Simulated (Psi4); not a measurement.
**Si2H6O (disiloxane) at BHLYP/cc-pVDZ**

Aim: the energy change on altering one bond length of Si2H6O (disiloxane) at BHLYP/cc-pVDZ, from 2 runs. 

The results are computed with Psi4 1.11.

## 1. The molecule

Si2H6O: 9 atoms, total charge 0, spin state singlet. As SMILES, `[SiH3]O[SiH3]`. The shape is that of a PBE0-D4/def2-TZVP optimisation.

Bond lengths: Si1–O2 1.634 Å, O2–Si3 1.634 Å, Si1–H4 1.487 Å, Si1–H5 1.483 Å, Si1–H6 1.487 Å, Si3–H7 1.483 Å, Si3–H8 1.486 Å, Si3–H9 1.487 Å. Some angles: Si1–O2–Si3 147.2°, O2–Si1–H4 110.2°, O2–Si1–H5 108.3°, O2–Si1–H6 110.2°, O2–Si3–H7 108.3°, O2–Si3–H8 110.2°, O2–Si3–H9 110.2°, H4–Si1–H5 109.6°, H4–Si1–H6 109.0°, H5–Si1–H6 109.6°.

## 2. Energy and gradient at BHLYP/cc-pVDZ

calc.in

```
memory 2.2 GB

molecule {
  0 1
  Si    -0.710290     1.052660    -0.919520
  O      0.425550     0.090990    -0.245380
  Si     0.775570    -1.038810     0.881750
  H     -1.787270     0.226580    -1.525660
  H     -0.060640     1.872420    -1.970220
  H     -1.306170     1.942760     0.111330
  H      2.224270    -1.343130     0.800010
  H     -0.009310    -2.275600     0.628780
  H      0.448290    -0.527870     2.238910
  symmetry c1
}

set {
  basis                cc-pVDZ
  puream               true
  e_convergence        1e-09
  d_convergence        1e-08
  scf_type             pk
  dft_radial_points    99
  dft_spherical_points 590
}

e_tot, wfn = gradient('bhhlyp', return_wfn=True)
print_variables()
```

The run is started by

```bash
$ psi4 calc.in calc.out -n 1
```

calc.out:

```text
[...]
  Running in c1 symmetry.
[...]
  Nuclear repulsion =  159.419028914662164
[...]
  Multiplicity = 1
[...]
  Nalpha       = 21
  Nbeta        = 21
[...]
    Number of basis functions: 80
[...]
   @RKS iter   1:  -657.71163656385670   -5.38719e-01   6.73003e-03 DIIS/ADIIS
[...]
   @RKS iter   9:  -657.82642526637233   -6.70752e-12   6.18458e-09 DIIS
[...]
    Orbital Energies [Eh]
    ---------------------
    Doubly Occupied:
       1A    -67.190806     2A    -67.190806     3A    -19.688544
       4A     -5.643098     5A     -5.643064     6A     -3.908234
       7A     -3.908224     8A     -3.905660     9A     -3.905657
      10A     -3.905653    11A     -3.905650    12A     -1.138849
      13A     -0.682715    14A     -0.583247    15A     -0.500348
      16A     -0.484384    17A     -0.484226    18A     -0.406903
      19A     -0.406561    20A     -0.369013    21A     -0.364844
[...]
  @RKS Final Energy:  -657.82642526637233
   => Energetics <=
    Nuclear Repulsion Energy =            159.4190289146621637
    One-Electron Energy =               -1226.6100656650128258
    Two-Electron Energy =                 436.5164740393715874
    DFT Exchange-Correlation Energy =     -27.1518625553933148
    Empirical Dispersion Energy =           0.0000000000000000
    VV10 Nonlocal Energy =                  0.0000000000000000
    Total Energy =                       -657.8264252663723255
[...]
 Multipole Moments:
 ------------------------------------------------------------------------------------
     Multipole            Electronic (a.u.)      Nuclear  (a.u.)        Total (a.u.)
 ------------------------------------------------------------------------------------
 L = 1.  Multiply by 2.5417464519 to convert [e a0] to [Debye]
 Dipole X            :          0.9135443           -1.0486308           -0.1350865
 Dipole Y            :          0.1953361           -0.2239048           -0.0285686
 Dipole Z            :         -0.5268018            0.6050292            0.0782274
 Magnitude           :                                                    0.1586949
[...]
  -Total Gradient:
     Atom            X                  Y                   Z
    ------   -----------------  -----------------  -----------------
       1        0.014144449153    -0.012803414092     0.009324266067
       2       -0.009185871229    -0.001976540201     0.005289719086
       3       -0.005388958081     0.014689467589    -0.014364598362
       4        0.000039817643    -0.000111097623    -0.000006989975
       5        0.000237294464    -0.000018848505    -0.000054443758
       6        0.000065655031    -0.000007218816     0.000089092468
       7        0.000148757290     0.000106831341    -0.000161808869
       8       -0.000043808626     0.000009434803    -0.000108693896
       9       -0.000018542004     0.000110964878    -0.000006035789
[...]
```


## 3. The distorted shape at the same level

calc.py

```python
import psi4

psi4.set_memory('2200 MB')
psi4.set_num_threads(1)
psi4.set_output_file('output.dat', False)

molecule = psi4.geometry("""
0 1
Si    -0.880661     1.196907    -1.020638
O      0.425550     0.090990    -0.245380
Si     0.775570    -1.038810     0.881750
H     -1.957641     0.370827    -1.626778
H     -0.231011     2.016667    -2.071338
H     -1.476541     2.087007     0.010212
H      2.224270    -1.343130     0.800010
H     -0.009310    -2.275600     0.628780
H      0.448290    -0.527870     2.238910
symmetry c1
""")

options = {'basis': 'cc-pVDZ', 'puream': True, 'e_convergence': 1e-09, 'd_convergence': 1e-08, 'scf_type': 'pk', 'dft_radial_points': 99, 'dft_spherical_points': 590}
psi4.set_options(options)

result = psi4.gradient("bhhlyp")
print('gradient / Eh bohr^-1')
print(result.np.round(6))
```

The run is started by

```bash
$ python calc.py
```

output.dat, cut to the lines that bear on the results:

```text
[...]
  Running in c1 symmetry.
[...]
  Nuclear repulsion =  151.324139051363659
[...]
  Multiplicity = 1
[...]
  Nalpha       = 21
  Nbeta        = 21
[...]
    Number of basis functions: 80
[...]
   @RKS iter   1:  -657.68790652634027   -7.48703e-01   6.77998e-03 DIIS/ADIIS
[...]
   @RKS iter  10:  -657.80805742588507   -6.59384e-12   4.21903e-09 DIIS
[...]
  @RKS Final Energy:  -657.80805742588507
   => Energetics <=
    Nuclear Repulsion Energy =            151.3241390513636588
    One-Electron Energy =               -1210.6927041064298010
    Two-Electron Energy =                 428.6681504568281298
    DFT Exchange-Correlation Energy =     -27.1076428276472789
    Empirical Dispersion Energy =           0.0000000000000000
    VV10 Nonlocal Energy =                  0.0000000000000000
    Total Energy =                       -657.8080574258851811
[...]
 Multipole Moments:
 ------------------------------------------------------------------------------------
     Multipole            Electronic (a.u.)      Nuclear  (a.u.)        Total (a.u.)
 ------------------------------------------------------------------------------------
 L = 1.  Multiply by 2.5417464519 to convert [e a0] to [Debye]
 Dipole X            :          0.6512647           -1.1473291           -0.4960644
 Dipole Y            :          0.4895775           -0.1403405            0.3492370
 Dipole Z            :         -0.7619987            0.5464502           -0.2155485
 Magnitude           :                                                    0.6438226
[...]
  -Total Gradient:
     Atom            X                  Y                   Z
    ------   -----------------  -----------------  -----------------
       1       -0.043366350932     0.039741893351    -0.029042402753
       2        0.053245071738    -0.057961024075     0.045762090602
       3        0.001346347925     0.006663841113    -0.007768181244
       4       -0.003586394209     0.001746854206    -0.001941783776
       5       -0.003024249866     0.003261798305    -0.002534607593
       6       -0.003254720292     0.002847693344    -0.000849929861
       7       -0.000688384837     0.000614414603    -0.000470478156
       8       -0.000257956722     0.001805054326    -0.001311364395
       9       -0.000414660098     0.001277913299    -0.001841547675
[...]
```

Standard output:

```text
gradient / Eh bohr^-1
[[-0.043366  0.039742 -0.029042]
 [ 0.053245 -0.057961  0.045762]
 [ 0.001346  0.006664 -0.007768]
 [-0.003586  0.001747 -0.001942]
 [-0.003024  0.003262 -0.002535]
 [-0.003255  0.002848 -0.00085 ]
 [-0.000688  0.000614 -0.00047 ]
 [-0.000258  0.001805 -0.001311]
 [-0.000415  0.001278 -0.001842]]
```


## 4. Results

At BHLYP/cc-pVDZ:

| quantity | value |
| --- | --- |
| first shape: total energy | -657.82643 Eh |
| first shape: dipole moment | 0.40 D |
| first shape: HOMO energy | -9.93 eV |
| first shape: LUMO energy | 1.20 eV |
| first shape: HOMO–LUMO gap | 11.13 eV |
| first shape: largest force on an atom | 1.092 eV/Å |
| distorted shape: total energy | -657.80806 Eh |
| distorted shape: dipole moment | 1.64 D |
| distorted shape: HOMO energy | -9.55 eV |
| distorted shape: LUMO energy | 0.67 eV |
| distorted shape: HOMO–LUMO gap | 10.22 eV |
| distorted shape: largest force on an atom | 4.682 eV/Å |
| energy change with the Si1–O2 bond stretched from 1.634 to 1.879 Å | 0.500 eV |

In words: With the Si1–O2 bond stretched from 1.634 to 1.879 Å the energy rises by 0.50 eV (11.5 kcal/mol). The first shape isn't relaxed at this level, so the change isn't measured from a minimum. The largest force (first shape) is 1.09 eV/Å: the shape isn't a stationary point for this species at this level.

Of two timed runs behind this (inputs of 9 atoms), the shorter needed 36 s of wall time and the longer 37 s, on one thread of Intel Xeon at 2.6 GHz (Ice Lake). The hosts were shared with other jobs, which can slow a run.
